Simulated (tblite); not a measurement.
Species: C3H4F (doublet state).
Z-matrix (Å and degrees, GFN2-xTB geometry), rows numbered from 1:
```
C 
C   1  1.2897
C   2  1.4486  1  144.23
F   3  1.4019  2  112.57  1    -0.64
H   1  1.0801  2  122.40  3  -179.54
H   1  1.0918  2  123.42  3     0.48
H   3  1.0965  2  111.15  1   117.80
H   3  1.0964  2  111.37  1  -119.21
```

Calculated harmonic vibrations of the isolated species, GFN2-xTB (tblite), most abundant isotopes, no scaling. The method is semi-empirical: single wavenumbers can be off by several per cent or more. One conformer, not necessarily the lowest. Open shells enter through the occupations alone, without spin polarisation, and single modes of such species can be off by tens of per cent.

Harmonic wavenumbers (cm⁻¹): 108.1, 154.7, 395.6, 502.2, 845.7, 860.7, 924.6, 958.0, 976.8, 1187.3, 1280.1, 1348.9, 1402.5, 1835.6, 2872.8, 2914.5, 2925.5, 3047.4.

A = 22472, B = 5230, C = 4362 MHz; mass 59.030 u (most abundant isotopes); point group Cs, symmetry number 1; spin multiplicity 2.

Q: What is the zero-point energy?

A: ½Σν̃ = 12270 cm⁻¹ = 35.08 kcal/mol.

Q: What is S at 400 K and 1 bar for an ideal gas of classical rigid rotors and harmonic oscillators?

A: Translation 39.63, rotation 24.83, vibration 11.68, spin (R ln 2) 1.38: S = 77.5 cal/(mol K).

Q: And Cp and H(400 K) − H(0)?

A: Cp = 21.19 cal/(mol K), of which vibrations give 13.24 (their classical limit is 18 R = 35.8); H(400 K) − H(0) = 5.73 kcal/mol without the zero-point energy, 2.55 from vibrations.

Q: Blend soft modes into free rotors: weight 1/[1 + (100 cm⁻¹/ν̃)⁴] for the oscillator and the rest for a rotor with moment μB/(μ + B), μ = h/(8π²ν), B = 10⁻⁴⁴ kg m². What vibrational entropy results?

A: 11.27 cal/(mol K) in place of 11.68, which changes −T·S at 400 K by +0.16 kcal/mol.

Q: Which modes carry the vibrational entropy at 400 K?

A: 108.1 cm⁻¹: 3.88; 154.7 cm⁻¹: 3.18; 395.6 cm⁻¹: 1.45; 502.2 cm⁻¹: 1.06; 845.7 cm⁻¹: 0.40; 860.7 cm⁻¹: 0.38 cal/(mol K); the other 12 give 1.34 together.

Hindered rotation and anharmonicity are outside this model. Other conformers, if any are populated, would add a mixing term that is left out.

The run took under 0.1 s wall on Arm Neoverse V2, one thread, no GPU, on a shared host. This covers the Hessian and the dipole derivatives.
